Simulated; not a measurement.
Molecular dynamics of CH6AlN

The input (input.yaml):

```yaml
crystal:
  periodic: [false, false, false]
  atoms:
    - { symbol: C, position_ang: [-0.800604, 1.027867, -0.904693] }
    - { symbol: Al, position_ang: [0.450203, -0.402834, -0.383805] }
    - { symbol: "N", position_ang: [0.794089, -0.775608, 1.348268] }
    - { symbol: H, position_ang: [-0.924836, 0.79888, -1.941685] }
    - { symbol: H, position_ang: [-0.241761, 1.986599, -0.865001] }
    - { symbol: H, position_ang: [-1.736221, 1.253887, -0.361702] }
    - { symbol: H, position_ang: [1.285948, -1.195363, -1.358413] }
    - { symbol: H, position_ang: [1.633463, -1.332907, 1.450604] }
    - { symbol: H, position_ang: [0.569568, -0.391439, 2.257341] }
basis:
  gaussian: { orbitals: def2-SVP }
hamiltonian:
  xc: pbe0
  dispersion: d4
md:
  timestep: 2.0
  n_steps: 40
  ensemble: nve_milne
  temperature: 400.0
  initial_velocities: maxwell_boltzmann
  seed: 587543
```

Launched with:

```bash
$ dft run input.yaml --threads 1 --pin off --max-ram 2048MiB --backend cpu --events-out ev --progress --plain --runs-dir out
```

It goes on from the last frame of an earlier run, with new velocities.

Output, in part (step lines, the closing report, with atoms numbered from 0):

```
md step     0: t =     0.00 fs  T =   400.0 K  F+E_penalty+E_count = -9212.26981883 eV  E_kin = 0.361928 eV  conserved = -9211.90789083 eV  (22 SCF iters)
[... lines left out ...]
Total energy: -9212.27977835 eV, -338.5450375470 hartree
Atom 0 at    -0.784426     1.006363    -0.850835 Å, force     0.237515     0.991024     1.703550 eV/Å
Atom 1 at     0.541266    -0.368119    -0.421140 Å, force     0.764187    -0.510839     0.269988 eV/Å
Atom 2 at     0.660959    -0.830795     1.342762 Å, force    -1.583313     2.240342    -1.308090 eV/Å
Atom 3 at    -1.726489     0.453525    -0.838325 Å, force    -0.529642     0.003058    -0.411729 eV/Å
Atom 4 at    -0.649247     1.600486    -1.757475 Å, force    -0.107259    -0.192093    -0.392211 eV/Å
Atom 5 at    -0.908547     1.781257    -0.008643 Å, force     0.270905    -0.992813    -0.859116 eV/Å
Atom 6 at     1.488107    -1.141642    -1.560471 Å, force    -0.544563     0.349181     0.664005 eV/Å
Atom 7 at     1.345858    -1.366744     1.798566 Å, force     1.054041    -0.926097     0.760887 eV/Å
Atom 8 at     0.256127    -0.113348     1.981607 Å, force     0.438130    -0.961763    -0.427282 eV/Å
Dipole moment:    -0.023083     0.137006     0.246364 e Å
```

The steps, from the saved trajectory:

```tsv
time (fs)	T (K)	potential energy less start (eV)	conserved less start (meV/atom)
0	400	0.000	0.00
2	354	0.062	2.27
4	416	0.016	3.41
6	328	0.062	-0.43
8	325	0.065	-0.34
10	404	0.020	2.61
12	336	0.068	1.21
14	304	0.106	2.16
16	277	0.148	4.09
18	372	0.068	4.68
20	445	-0.050	-1.01
22	408	0.050	6.37
24	512	0.047	16.46
26	362	0.036	0.17
28	402	0.014	1.73
30	462	-0.072	-1.79
32	441	0.076	12.55
34	563	0.015	18.04
36	407	-0.010	-0.44
38	473	-0.039	3.00
40	419	-0.018	-0.12
42	387	0.072	6.65
44	417	0.025	4.51
46	299	0.071	-2.25
48	359	0.072	3.79
50	355	0.102	6.84
52	355	0.079	4.22
54	443	-0.049	-1.16
56	461	-0.042	1.46
58	508	-0.004	10.37
60	448	-0.016	3.08
62	425	0.050	8.07
64	552	0.010	16.40
66	459	0.010	7.03
68	303	0.112	2.68
70	247	0.135	-0.35
72	330	0.108	5.00
74	323	0.073	0.35
76	382	0.039	2.53
78	411	0.003	1.45
80	465	-0.010	5.47
```

All steps were run. The conserved energy wandered by up to 18.0 meV per atom (net 5.5 meV per atom), which is poor conservation. A step of 2 fs is long for free X–H stretches (periods near 10 fs) and can bias their spread and the temperature. A run of 0.08 ps of so small a system gives no equilibrium averages.

The same pairs are bonded in the first frame and the last. Pairs count as bonded within 1.25 times the sum of covalent radii (0.12 Å more for H–H).

Last frame:

```xyz
9
Properties=species:S:1:pos:R:3
C -0.784 1.006 -0.851
Al 0.541 -0.368 -0.421
N 0.661 -0.831 1.343
H -1.726 0.454 -0.838
H -0.649 1.601 -1.758
H -0.908 1.781 -0.009
H 1.488 -1.142 -1.560
H 1.346 -1.367 1.799
H 0.256 -0.113 1.982
```

Time of the run: 89 s on 1 thread of Arm Neoverse V1, on a shared host, peak memory 0.13 GiB.
